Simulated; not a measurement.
Someone proposes this structure and relaxes it. [SiF4]+ (intended: bonds F1–Si2, Si2–F3, Si2–F4, Si2–F5), positions of Si2 and F5 exchanged.

```xyz
5

F      1.5353    -0.1618     0.2635
Si    -0.4302    -0.9422    -1.1748
F     -0.3102     1.4866    -0.3827
F     -0.7949    -0.3827     1.2940
F      0.0000     0.0000     0.0000
```
Charge +1, spin multiplicity 2.

Level of theory: PBE0/def2-TZVP, unrestricted as run.

After 33 energy evaluations the energy has fallen by 1540.7 kJ/mol and the intended bonds are there. Against the start: No longer counted as bonds: F1–F5 (1.57 → 2.64 Å), F3–F5 (1.57 → 2.02 Å), F4–F5 (1.57 → 2.64 Å). Newly counted as bonds: F1–Si2 (2.56 → 1.52 Å), Si2–F3 (2.56 → 1.64 Å), Si2–F4 (2.56 → 1.52 Å). The end point (C2v): minimum.

Final geometry:
Bonds (Å): F1–Si2 1.522, Si2–F3 1.640, Si2–F4 1.522, Si2–F5 1.640; angles (°): F1–Si2–F3 113.4, F1–Si2–F4 119.4, F1–Si2–F5 113.4, F3–Si2–F4 113.4, F3–Si2–F5 76.1, F4–Si2–F5 113.4.

At the end point <S²> = 0.76. Bonds are judged by distance (1.2 times the sum of covalent radii, 1.32 for bridging hydrogen, 1.5 where pieces are held stiffly; atoms across a flat four-ring of two O, N, S or halogen bridges, and doubly bridged s-block atoms, are not joined).
